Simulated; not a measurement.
Mulliken charges of `OC1C=C1` from r2SCAN/def2-TZVPP (PBE0-D4/def2-TZVP geometry).

```
atom   x (Å)   y (Å)   z (Å)  charge (e)
  O1  -0.597   0.917  -1.112      -0.355
  C2  -0.058   0.464   0.105       0.116
  C3   1.029  -0.520   0.034      -0.130
  C4  -0.111  -0.975   0.451      -0.139
  H5  -1.442   1.337  -0.930       0.191
  H6  -0.070   1.235   0.879       0.038
  H7   2.052  -0.703  -0.249       0.138
  H8  -0.711  -1.813   0.765       0.141
```

**Question.** By hand: the dipole of these point charges (1 e Å = 4.8032 D).

**Answer.** Σ q r = (-0.008, -0.119, 0.269) e Å, of length 0.294 e Å = 1.41 D.

**Question.** How does the dipole of the full density compare? (An estimate is asked.)

**Answer.** Computed: (-0.123, -0.055, 0.271) e Å, 1.45 D; the point charges give 0.97 times that, at 25° from its direction.

Point charges leave out the atoms' own dipoles, such as those of lone pairs, and Mulliken's split depends on the basis, so the two needn't agree.

Wall-clock times of runs on this molecule (8 atoms): PBE0-D4/def2-TZVPP single point, 2.2 s; PBE0-D4/def2-TZVP relaxation, 23 s; PBE0-D4/def2-TZVP vibrational analysis, 1.7 min. They ran on 2 threads of Intel Xeon Platinum 8375C. The hosts were shared, so the times are rough. The program was a development build.
